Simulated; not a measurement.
# UHF/3-21G run of BCl2 (SMILES Cl[B]Cl)

What is the vertical ionisation energy of BCl2 at UHF/3-21G? 

Program for the calculation: unnamed code.

40 further runs of the same task are left out: 40 set aside as unsound or not needed.

## (1) Starting point

BCl2 has 3 atoms, charge 0, and is taken as a doublet. As SMILES, `Cl[B]Cl`. The coordinates come from a PBE0-D4/def2-TZVP relaxation.

Bond lengths: Cl1–B2 1.720 Å, B2–Cl3 1.720 Å. Angles: Cl1–B2–Cl3 125.4°.

## (2) A single-point energy at UHF/3-21G

job.yaml

```yaml
crystal:
  periodic: [false, false, false]
  atoms:
    - {symbol: Cl, position_ang: [0.371500, -1.525600, 0.030000]}
    - {symbol: B, position_ang: [-0.463900, -0.050300, -0.256900]}
    - {symbol: Cl, position_ang: [0.081500, 1.511100, 0.213700]}
basis:
  gaussian:
    orbitals: 3-21G.json
magnetization:
  spin_polarized: true
  initial_magnetization: 1
hamiltonian:
  xc: hf
accuracy: high
output: {orbitals: {seedname: orbitals}}
```

The basis set 3-21G is read from a file made from the Basis Set Exchange's data (not shown).

Command:

```bash
dft run job.yaml --threads 1 --pin off --max-ram 3480MiB --events-out events.jsonl --progress --plain --runs-dir runs
```

The program printed:

```text
Warning: RAYON_NUM_THREADS=1 ignored (pool sized by the plan → 1); use --threads N
Functional definition: HF
  name "HF"
  exchange = exact_x
  correlation = 0
728 factors; integrals over basis functions are off by at most 3.8e-9 eV
mean field evaluation 1: about -25553.5522 eV, gradient 1.2e1 eV
mean field evaluation 2: about -25553.6587 eV, gradient 1.2e1 eV
mean field evaluation 4: about -25555.0610 eV, gradient 1.9e0 eV
mean field evaluation 8: about -25555.1574 eV, gradient 1.0e-1 eV
mean field evaluation 16: about -25555.1577 eV, gradient 5.3e-7 eV
mean field -25555.15765308 eV, -939.1347218427 hartree, gradient 2.2e-8 eV, S^2 0.754433; 0 other end points of the search recorded, 0 dependent functions left out
reference -25555.15765308 eV, -939.1347218427 hartree; 20, 19 occupied and 15, 16 virtual orbitals, 728 factors
Total energy: -25555.15765308 eV, -939.1347218427 hartree
```

It took 0.38 s on 1 thread of Arm Neoverse V1, shared host; peak memory 0.09 GiB.

## (3) The singlet cation, same level

Edit job.yaml of step 2 so:

```diff
@@ -7,9 +7,5 @@
 basis:
-  gaussian:
-    orbitals: 3-21G.json
-magnetization:
-  spin_polarized: true
-  initial_magnetization: 1
-hamiltonian:
-  xc: hf
+  gaussian: {orbitals: 3-21G.json}
+total_charge: 1
+hamiltonian: {xc: hf}
 accuracy: high
```

The basis set 3-21G is read from a file made from the Basis Set Exchange's data (not shown).

Command:

```bash
dft run job.yaml --threads 1 --pin off --max-ram 3480MiB --events-out events.jsonl --progress --plain --runs-dir runs
```

The program printed:

```text
Warning: RAYON_NUM_THREADS=1 ignored (pool sized by the plan → 1); use --threads N
Functional definition: HF
  name "HF"
  exchange = exact_x
  correlation = 0
729 factors; integrals over basis functions are off by at most 3.8e-9 eV
mean field evaluation 1: about -25542.8875 eV, gradient 2.7e1 eV
mean field evaluation 2: about -25542.9985 eV, gradient 2.8e1 eV
mean field evaluation 4: about -25545.7426 eV, gradient 1.5e0 eV
mean field evaluation 8: about -25545.7677 eV, gradient 2.1e-5 eV
mean field evaluation 16: about -25545.7677 eV, gradient 1.3e-8 eV
mean field -25545.76768551 eV, -938.7896468993 hartree, gradient 1.3e-8 eV, S^2 0.000000; 0 other end points of the search recorded, 0 dependent functions left out
reference -25545.76768551 eV, -938.7896468993 hartree; 19, 19 occupied and 16, 16 virtual orbitals, 729 factors
Total energy: -25545.76768551 eV, -938.7896468993 hartree
```

It took 0.28 s on 1 thread of Arm Neoverse V1, shared host.

## (4) What came out

Level: UHF/3-21G.

```
                                          quantity          value
                        doublet BCl2: total energy  -939.13472 Eh
  doublet BCl2: HOMO energy (highest over α and β)      -10.32 eV
   doublet BCl2: LUMO energy (lowest over α and β)        1.23 eV
                                doublet BCl2: ⟨S²⟩          0.754
                      singlet cation: total energy  -938.78965 Eh
                       singlet cation: HOMO energy      -19.97 eV
                       singlet cation: LUMO energy       -8.18 eV
                     singlet cation: HOMO–LUMO gap       11.79 eV
vertical ionisation energy (to the singlet cation)       9.390 eV
```

**Reading.** The vertical ionisation energy comes to 9.39 eV (906 kJ/mol). Only the singlet of the ionised species was computed; a triplet could lie lower.
